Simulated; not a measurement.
Results of PBE (PAW) for hcp Lu.

Numerical settings: plane-wave cutoff 500 eV, 5×5×5 k mesh, Fermi–Dirac smearing 0.1 eV, cell of 36 sites, scalar-relativistic PAW data made under PBE.

Task: Predict the vacancy formation energy and vacancy formation energy before relaxation.

Result: 
vacancy formation energy: 1.88 eV
vacancy formation energy before relaxation: 1.94 eV

Note: energies are extrapolated to zero smearing, and mesh and cell size move such values by some hundredths of an eV or more.

Spin–orbit coupling is not included.

The computed numbers hold no vibrational or temperature effects.
